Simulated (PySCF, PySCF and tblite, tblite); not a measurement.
# C₅H₈: conformers and averaged spectra, part 2 of 3

PySCF and tblite. Atoms count from 0.

## 9. Couplings, conformer 1: B3LYP/pcJ-1

What the job is given:

```
{"job": {"xc": "B3LYP", "basis": "pcJ-1", "kind": "j"}, "charge": 0, "multiplicity": 1}
C      2.682697     0.582675     0.378985
C      1.477705     0.086727     0.500667
C      0.271984    -0.413533     0.612368
C     -0.698723    -0.598860    -0.522332
C     -1.980507     0.204573    -0.334440
H      3.547195    -0.062272     0.187095
H      2.867390     1.658938     0.466799
H     -0.072158    -0.706563     1.614280
H     -0.208940    -0.321890    -1.468558
H     -0.948123    -1.671906    -0.601434
H     -2.488595    -0.066092     0.604952
H     -2.686649     0.024812    -1.159582
H     -1.767664     1.283877    -0.296528
```

Log:

```text
coarse grid: 10392 points
cycle   1  E = -195.2197303356  dE =  3.309e-01  |g| = 4.008e-01  |ddm| = 2.913e+00
cycle   2  E = -195.2120974365  dE =  7.633e-03  |g| = 4.388e-01  |ddm| = 7.095e-01
cycle   3  E = -195.2633665391  dE = -5.127e-02  |g| = 4.493e-02  |ddm| = 3.889e-01
cycle   4  E = -195.2634571180  dE = -9.058e-05  |g| = 3.958e-02  |ddm| = 6.759e-02
cycle   5  E = -195.2638632530  dE = -4.061e-04  |g| = 8.827e-03  |ddm| = 3.459e-02
cycle   6  E = -195.2638818876  dE = -1.863e-05  |g| = 1.927e-03  |ddm| = 7.484e-03
cycle   7  E = -195.2638827661  dE = -8.785e-07  |g| = 2.277e-04  |ddm| = 1.696e-03
final grid: 99016 points
cycle   8  E = -195.3066298540  dE = -8.889e-05  |g| = 5.107e-03  |ddm| = 1.986e-02
cycle   9  E = -195.3066276246  dE =  2.229e-06  |g| = 5.769e-03  |ddm| = 8.520e-03
cycle  10  E = -195.3066362124  dE = -8.588e-06  |g| = 8.503e-04  |ddm| = 4.876e-03
cycle  11  E = -195.3066362817  dE = -6.926e-08  |g| = 6.808e-04  |ddm| = 1.176e-03
cycle  12  E = -195.3066364042  dE = -1.225e-07  |g| = 8.691e-05  |ddm| = 5.448e-04
cycle  13  E = -195.3066364060  dE = -1.826e-09  |g| = 1.002e-05  |ddm| = 7.300e-05
cycle  14  E = -195.3066364060  dE = -2.188e-11  |g| = 3.572e-06  |ddm| = 1.122e-05
converged SCF energy = -195.3066364060

Indirect spin-spin couplings (Hz)
  i      j    bonds     total        FC       PSO       DSO        SD
  0 C    1 C    1    110.660   118.522    -7.991     0.129         -
  0 C    2 C    2      8.275     8.934    -0.511    -0.148         -
  0 C    3 C    3      4.057     3.953     0.164    -0.060         -
  0 C    4 C    4     -1.496    -1.501     0.053    -0.049         -
  0 C    5 H    1    178.865   177.538     0.805     0.523         -
  0 C    6 H    1    178.896   177.566     0.806     0.524         -
  0 C    7 H    3      7.701     7.698     0.442    -0.440         -
  0 C    8 H    4     -0.246    -0.249     0.072    -0.069         -
  0 C    9 H    4     -2.128    -2.137     0.302    -0.293         -
  1 C    2 C    1    111.319   119.081    -7.938     0.176         -
  1 C    3 C    2     -0.054     0.064    -0.091    -0.028         -
  1 C    4 C    3      3.782     3.706     0.123    -0.046         -
  1 C    5 H    2     -4.137    -2.525    -1.092    -0.519         -
  1 C    6 H    2     -3.855    -2.246    -1.092    -0.518         -
  1 C    7 H    2     -2.513    -0.963    -1.148    -0.402         -
  1 C    8 H    3      5.862     6.072    -0.321     0.111         -
  1 C    9 H    3      6.606     6.697     0.248    -0.340         -
  1 C   10 H    4     -0.188    -0.215     0.255    -0.228         -
  1 C   11 H    4      0.906     0.911     0.292    -0.297         -
  1 C   12 H    4     -0.367    -0.331    -0.021    -0.015         -
  2 C    3 C    1     47.659    48.482    -1.030     0.206         -
  2 C    4 C    2     -2.193    -1.986    -0.214     0.007         -
  2 C    5 H    3      8.568     8.567     0.416    -0.416         -
  2 C    6 H    3      8.736     8.735     0.418    -0.417         -
  2 C    7 H    1    168.267   166.767     0.675     0.825         -
  2 C    8 H    2     -4.417    -4.197    -0.084    -0.137         -
  2 C    9 H    2     -7.660    -7.641     0.086    -0.105         -
  2 C   10 H    3      3.941     3.964    -0.071     0.048         -
  2 C   11 H    3     13.081    13.116     0.377    -0.412         -
  2 C   12 H    3      2.213     2.189    -0.008     0.033         -
  3 C    4 C    1     36.848    36.933    -0.249     0.163         -
  3 C    5 H    4     -4.301    -4.295     0.198    -0.204         -
  3 C    6 H    4     -4.269    -4.262     0.200    -0.207         -
  3 C    7 H    2     -0.426    -0.380     0.216    -0.262         -
  3 C    8 H    1    135.303   133.702     0.803     0.798         -
  3 C    9 H    1    133.356   131.626     0.950     0.780         -
  3 C   10 H    2     -3.942    -3.977     0.251    -0.216         -
  3 C   11 H    2     -2.251    -2.266     0.238    -0.222         -
  3 C   12 H    2     -4.090    -4.113     0.228    -0.205         -
  4 C    5 H    5      3.809     3.826     0.198    -0.216         -
  4 C    6 H    5      4.288     4.299     0.109    -0.121         -
  4 C    7 H    3      3.066     3.060     0.073    -0.067         -
  4 C    8 H    2     -3.281    -3.278     0.233    -0.237         -
  4 C    9 H    2     -5.120    -5.122     0.237    -0.235         -
  4 C   10 H    1    131.999   130.205     1.223     0.571         -
  4 C   11 H    1    132.671   130.895     1.230     0.546         -
  4 C   12 H    1    134.790   133.073     1.146     0.572         -
  5 H    6 H    2    -12.221   -12.501     3.864    -3.585         -
  5 H    7 H    4     -8.573    -8.427     1.222    -1.368         -
  5 H    8 H    5      0.289     0.370     0.300    -0.381         -
  5 H    9 H    5      6.351     6.441     0.631    -0.721         -
  5 H   10 H    6     -0.223    -0.139     0.777    -0.860         -
  5 H   11 H    6      0.388     0.460     0.755    -0.827         -
  5 H   12 H    6     -0.330    -0.249     0.649    -0.729         -
  6 H    7 H    4     -8.565    -8.418     1.218    -1.364         -
  6 H    8 H    5      0.272     0.357     0.348    -0.433         -
  6 H    9 H    5      5.547     5.654     1.093    -1.200         -
  6 H   10 H    6     -0.204    -0.127     0.544    -0.622         -
  6 H   11 H    6      0.631     0.700     0.632    -0.701         -
  6 H   12 H    6     -0.304    -0.259    -0.092     0.048         -
  7 H    8 H    3     13.349    13.424     2.776    -2.851         -
  7 H    9 H    3      5.320     5.374     0.613    -0.667         -
  7 H   10 H    4     -0.217    -0.249    -0.890     0.922         -
  7 H   11 H    4     -0.384    -0.323     1.487    -1.548         -
  7 H   12 H    4     -0.315    -0.237     0.604    -0.681         -
  8 H    9 H    2    -15.011   -15.110     2.226    -2.127         -
  8 H   10 H    3     16.874    16.973     2.764    -2.864         -
  8 H   11 H    3      3.438     3.557     0.482    -0.600         -
  8 H   12 H    3      4.782     4.888     0.472    -0.578         -
  9 H   10 H    3      4.061     4.162     0.568    -0.668         -
  9 H   11 H    3      4.329     4.438     0.433    -0.542         -
  9 H   12 H    3     16.847    16.942     2.787    -2.882         -
 10 H   11 H    2    -14.174   -14.245     2.709    -2.638         -
 10 H   12 H    2    -13.831   -13.904     2.620    -2.547         -
 11 H   12 H    2    -13.649   -13.706     2.728    -2.671         -
```

Wall time 23 s (1 thread of Arm Neoverse V2, shared host); peak memory 0.81 GiB.

This run: HOMO -7.00 eV, LUMO 0.14 eV; dipole 0.43 D.

## 10. Couplings, conformer 2: B3LYP/pcJ-1

What the job is given:

```
{"job": {"xc": "B3LYP", "basis": "pcJ-1", "kind": "j"}, "charge": 0, "multiplicity": 1}
C      2.198842     0.935289    -0.112859
C      1.316419    -0.016922    -0.281013
C      0.432223    -0.969679    -0.449753
C     -1.060196    -0.812853    -0.339385
C     -1.531853     0.589499    -0.001811
H      2.541215     1.550092    -0.953048
H      2.627696     1.147427     0.872944
H      0.807207    -1.974372    -0.689235
H     -1.512539    -1.147451    -1.290379
H     -1.425317    -1.529821     0.417728
H     -1.106222     0.933160     0.954028
H     -2.628526     0.627654     0.079717
H     -1.221552     1.309923    -0.774802
```

Log:

```text
coarse grid: 10392 points
cycle   1  E = -195.2178055318  dE =  3.381e-01  |g| = 4.066e-01  |ddm| = 2.931e+00
cycle   2  E = -195.2071531929  dE =  1.065e-02  |g| = 4.565e-01  |ddm| = 7.428e-01
cycle   3  E = -195.2626347122  dE = -5.548e-02  |g| = 4.312e-02  |ddm| = 4.205e-01
cycle   4  E = -195.2627536477  dE = -1.189e-04  |g| = 3.587e-02  |ddm| = 5.344e-02
cycle   5  E = -195.2630526175  dE = -2.990e-04  |g| = 8.542e-03  |ddm| = 2.749e-02
cycle   6  E = -195.2630705163  dE = -1.790e-05  |g| = 2.065e-03  |ddm| = 7.665e-03
cycle   7  E = -195.2630715599  dE = -1.044e-06  |g| = 3.793e-04  |ddm| = 1.928e-03
final grid: 99016 points
cycle   8  E = -195.3062311066  dE = -8.731e-05  |g| = 5.459e-03  |ddm| = 1.679e-02
cycle   9  E = -195.3062278081  dE =  3.299e-06  |g| = 6.429e-03  |ddm| = 9.313e-03
cycle  10  E = -195.3062384707  dE = -1.066e-05  |g| = 8.315e-04  |ddm| = 5.371e-03
cycle  11  E = -195.3062385270  dE = -5.630e-08  |g| = 6.881e-04  |ddm| = 1.169e-03
cycle  12  E = -195.3062386532  dE = -1.262e-07  |g| = 9.056e-05  |ddm| = 5.577e-04
cycle  13  E = -195.3062386553  dE = -2.027e-09  |g| = 1.306e-05  |ddm| = 7.806e-05
cycle  14  E = -195.3062386553  dE = -3.683e-11  |g| = 3.220e-06  |ddm| = 1.313e-05
converged SCF energy = -195.3062386553

Indirect spin-spin couplings (Hz)
  i      j    bonds     total        FC       PSO       DSO        SD
  0 C    1 C    1    110.523   118.446    -8.058     0.135         -
  0 C    2 C    2      7.723     8.372    -0.503    -0.146         -
  0 C    3 C    3      3.730     3.697     0.099    -0.065         -
  0 C    5 H    1    178.724   177.403     0.788     0.534         -
  0 C    6 H    1    178.740   177.419     0.787     0.534         -
  0 C    7 H    3      8.018     8.010     0.447    -0.439         -
  0 C    8 H    4     -2.445    -2.441     0.310    -0.313         -
  0 C    9 H    4     -2.448    -2.445     0.310    -0.314         -
  0 C   10 H    5      0.245     0.241    -0.050     0.054         -
  0 C   11 H    5      0.253     0.260     0.256    -0.262         -
  0 C   12 H    5      0.224     0.221    -0.042     0.045         -
  1 C    2 C    1    111.384   119.071    -7.868     0.181         -
  1 C    3 C    2     -0.405    -0.265    -0.111    -0.028         -
  1 C    4 C    3      3.842     3.894    -0.079     0.027         -
  1 C    5 H    2     -3.976    -2.359    -1.113    -0.504         -
  1 C    6 H    2     -3.931    -2.314    -1.113    -0.504         -
  1 C    7 H    2     -3.425    -1.873    -1.154    -0.398         -
  1 C    8 H    3      6.561     6.638     0.279    -0.356         -
  1 C    9 H    3      6.575     6.652     0.279    -0.356         -
  2 C    3 C    1     47.705    48.600    -1.101     0.206         -
  2 C    4 C    2     -1.366    -1.181    -0.180    -0.006         -
  2 C    5 H    3      8.588     8.584     0.418    -0.414         -
  2 C    6 H    3      8.622     8.618     0.419    -0.415         -
  2 C    7 H    1    169.048   167.543     0.704     0.801         -
  2 C    8 H    2     -7.604    -7.569     0.065    -0.100         -
  2 C    9 H    2     -7.616    -7.580     0.062    -0.099         -
  2 C   10 H    3      3.138     3.246    -0.087    -0.021         -
  2 C   11 H    3     14.366    14.429     0.364    -0.428         -
  2 C   12 H    3      2.814     2.921    -0.078    -0.029         -
  3 C    4 C    1     38.271    38.454    -0.352     0.168         -
  3 C    5 H    4     -4.129    -4.110     0.210    -0.228         -
  3 C    6 H    4     -4.125    -4.106     0.209    -0.228         -
  3 C    7 H    2      0.286     0.364     0.192    -0.269         -
  3 C    8 H    1    132.855   131.100     0.973     0.782         -
  3 C    9 H    1    132.896   131.141     0.973     0.783         -
  3 C   10 H    2     -4.301    -4.334     0.226    -0.193         -
  3 C   11 H    2     -2.119    -2.110     0.209    -0.218         -
  3 C   12 H    2     -4.301    -4.330     0.222    -0.193         -
  4 C    7 H    3      7.410     7.455     0.421    -0.465         -
  4 C    8 H    2     -3.539    -3.533     0.229    -0.236         -
  4 C    9 H    2     -3.543    -3.536     0.229    -0.236         -
  4 C   10 H    1    133.520   131.754     1.151     0.615         -
  4 C   11 H    1    132.673   130.839     1.265     0.569         -
  4 C   12 H    1    133.440   131.670     1.157     0.613         -
  5 H    6 H    2    -11.733   -12.014     3.828    -3.547         -
  5 H    7 H    4     -8.758    -8.614     1.227    -1.371         -
  5 H    8 H    5      7.231     7.331     0.701    -0.801         -
  5 H    9 H    5      6.495     6.609     1.143    -1.257         -
  5 H   11 H    6     -0.240    -0.166     0.846    -0.920         -
  6 H    7 H    4     -8.752    -8.608     1.228    -1.372         -
  6 H    8 H    5      6.503     6.617     1.143    -1.257         -
  6 H    9 H    5      7.218     7.318     0.701    -0.800         -
  6 H   11 H    6     -0.240    -0.166     0.837    -0.912         -
  7 H    8 H    3      5.069     5.129     0.502    -0.562         -
  7 H    9 H    3      5.135     5.195     0.489    -0.549         -
  7 H   10 H    4     -0.590    -0.496     1.505    -1.600         -
  7 H   11 H    4      1.304     1.345     1.675    -1.716         -
  7 H   12 H    4     -0.610    -0.516     1.507    -1.601         -
  8 H    9 H    2    -20.409   -20.536     2.175    -2.048         -
  8 H   10 H    3     16.449    16.546     2.760    -2.857         -
  8 H   11 H    3      3.729     3.849     0.463    -0.584         -
  8 H   12 H    3      4.292     4.414     0.471    -0.593         -
  9 H   10 H    3      3.898     4.022     0.520    -0.644         -
  9 H   11 H    3      4.104     4.223     0.417    -0.535         -
  9 H   12 H    3     16.411    16.508     2.760    -2.857         -
 10 H   11 H    2    -13.834   -13.909     2.671    -2.595         -
 10 H   12 H    2    -14.281   -14.373     2.463    -2.371         -
 11 H   12 H    2    -13.814   -13.889     2.675    -2.600         -
```

Run time: 23 s. Hardware: 1 thread of Arm Neoverse V2, shared host; peak memory 0.86 GiB.

Key values: HOMO -6.95 eV, LUMO 0.13 eV; dipole 0.47 D.

## 11. Excited states, conformer 1: wB97X-D/def2-SVPD

What the job is given:

```
{"job": {"xc": "wB97X-D", "basis": "def2-SVPD", "nstates": 8, "ntriplets": 0, "kind": "uv"}, "charge": 0, "multiplicity": 1}
C      2.682697     0.582675     0.378985
C      1.477705     0.086727     0.500667
C      0.271984    -0.413533     0.612368
C     -0.698723    -0.598860    -0.522332
C     -1.980507     0.204573    -0.334440
H      3.547195    -0.062272     0.187095
H      2.867390     1.658938     0.466799
H     -0.072158    -0.706563     1.614280
H     -0.208940    -0.321890    -1.468558
H     -0.948123    -1.671906    -0.601434
H     -2.488595    -0.066092     0.604952
H     -2.686649     0.024812    -1.159582
H     -1.767664     1.283877    -0.296528
```

Log:

```text
coarse grid: 10392 points
cycle   1  E = -195.0337572087  dE =  4.966e-01  |g| = 2.118e-01  |ddm| = 5.758e+00
cycle   2  E = -195.0463402241  dE = -1.258e-02  |g| = 1.087e-01  |ddm| = 6.233e-01
cycle   3  E = -195.0494886621  dE = -3.148e-03  |g| = 2.543e-02  |ddm| = 2.485e-01
cycle   4  E = -195.0496969041  dE = -2.082e-04  |g| = 7.990e-03  |ddm| = 1.032e-01
cycle   5  E = -195.0497143598  dE = -1.746e-05  |g| = 2.533e-03  |ddm| = 2.143e-02
cycle   6  E = -195.0497162949  dE = -1.935e-06  |g| = 7.859e-04  |ddm| = 1.266e-02
final grid: 99016 points
cycle   7  E = -195.0832315541  dE = -5.671e-05  |g| = 3.508e-03  |ddm| = 1.023e-01
cycle   8  E = -195.0832323871  dE = -8.330e-07  |g| = 3.411e-03  |ddm| = 1.594e-02
cycle   9  E = -195.0832351193  dE = -2.732e-06  |g| = 3.557e-04  |ddm| = 6.182e-03
cycle  10  E = -195.0832351553  dE = -3.600e-08  |g| = 1.892e-04  |ddm| = 1.663e-03
cycle  11  E = -195.0832351648  dE = -9.528e-09  |g| = 2.446e-05  |ddm| = 3.386e-04
cycle  12  E = -195.0832351651  dE = -2.594e-10  |g| = 1.236e-05  |ddm| = 9.626e-05
converged SCF energy = -195.0832351651

Static polarisability (au): isotropic 66.233, principal 50.802 51.610 96.287

Singlet excitations
state   eV       nm        f      main configurations
  1   5.7939    214.0   0.00017   H->L 0.68, H->L+1 0.13, H->L+2 0.09
  2   6.3174    196.3   0.00009   H-1->L+1 0.74, H-1->L 0.08
  3   7.2648    170.7   0.02559   H->L+1 0.34, H-1->L 0.24, H->L 0.15
  4   7.2922    170.0   0.01092   H->L+2 0.63, H-1->L 0.16, H->L+1 0.08
  5   7.4876    165.6   0.23098   H-1->L+2 0.56, H->L+1 0.16, H-1->L 0.14
  6   7.7854    159.3   1.05263   H-1->L+2 0.31, H-1->L 0.27, H->L+1 0.23
  7   8.3531    148.4   0.01483   H->L+4 0.74, H->L+5 0.18
  8   8.4466    146.8   0.02326   H->L+3 0.74, H->L+5 0.09
```

It took 19 s on 1 thread of Arm Neoverse V2, shared host; peak memory 0.81 GiB.

In short: HOMO -9.08 eV, LUMO 2.02 eV; dipole 0.46 D; S1 5.79 eV.

## 12. Excited states, conformer 2: wB97X-D/def2-SVPD

What the job is given:

```
{"job": {"xc": "wB97X-D", "basis": "def2-SVPD", "nstates": 8, "ntriplets": 0, "kind": "uv"}, "charge": 0, "multiplicity": 1}
C      2.198842     0.935289    -0.112859
C      1.316419    -0.016922    -0.281013
C      0.432223    -0.969679    -0.449753
C     -1.060196    -0.812853    -0.339385
C     -1.531853     0.589499    -0.001811
H      2.541215     1.550092    -0.953048
H      2.627696     1.147427     0.872944
H      0.807207    -1.974372    -0.689235
H     -1.512539    -1.147451    -1.290379
H     -1.425317    -1.529821     0.417728
H     -1.106222     0.933160     0.954028
H     -2.628526     0.627654     0.079717
H     -1.221552     1.309923    -0.774802
```

Log:

```text
coarse grid: 10392 points
cycle   1  E = -195.0328829668  dE =  5.059e-01  |g| = 2.172e-01  |ddm| = 6.009e+00
cycle   2  E = -195.0451460884  dE = -1.226e-02  |g| = 1.241e-01  |ddm| = 6.593e-01
cycle   3  E = -195.0491462040  dE = -4.000e-03  |g| = 3.027e-02  |ddm| = 3.099e-01
cycle   4  E = -195.0493897896  dE = -2.436e-04  |g| = 1.320e-02  |ddm| = 9.924e-02
cycle   5  E = -195.0494334461  dE = -4.366e-05  |g| = 2.544e-03  |ddm| = 3.067e-02
cycle   6  E = -195.0494355481  dE = -2.102e-06  |g| = 8.063e-04  |ddm| = 1.233e-02
final grid: 99016 points
cycle   7  E = -195.0837985274  dE = -5.487e-05  |g| = 3.445e-03  |ddm| = 9.784e-02
cycle   8  E = -195.0837998899  dE = -1.362e-06  |g| = 3.014e-03  |ddm| = 1.655e-02
cycle   9  E = -195.0838020767  dE = -2.187e-06  |g| = 3.700e-04  |ddm| = 5.290e-03
cycle  10  E = -195.0838021079  dE = -3.116e-08  |g| = 2.538e-04  |ddm| = 1.699e-03
cycle  11  E = -195.0838021245  dE = -1.663e-08  |g| = 1.841e-05  |ddm| = 5.478e-04
cycle  12  E = -195.0838021248  dE = -2.706e-10  |g| = 1.020e-05  |ddm| = 1.357e-04
converged SCF energy = -195.0838021248

Static polarisability (au): isotropic 64.604, principal 48.274 55.584 89.955

Singlet excitations
state   eV       nm        f      main configurations
  1   5.7378    216.1   0.00001   H->L 0.82, H->L+2 0.09
  2   6.3881    194.1   0.00005   H-1->L+1 0.95
  3   7.2128    171.9   0.00999   H->L+2 0.75, H->L 0.10, H->L+4 0.09
  4   7.3134    169.5   0.00036   H-1->L 0.52, H->L+1 0.43
  5   7.5137    165.0   0.14290   H-1->L+2 0.62, H->L+1 0.13, H-1->L+3 0.13
  6   7.7922    159.1   1.01823   H->L+1 0.37, H-1->L 0.31, H-1->L+2 0.24
  7   8.2809    149.7   0.00000   H->L+3 0.49, H->L+4 0.41
  8   8.4251    147.2   0.00386   H->L+4 0.36, H->L+3 0.36, H->L+7 0.10
```

It took 16 s on 1 thread of Arm Neoverse V2, shared host; peak memory 0.81 GiB.

Key values: HOMO -9.03 eV, LUMO 2.02 eV; dipole 0.48 D; S1 5.74 eV.

(Continued in part 3 of 3.)
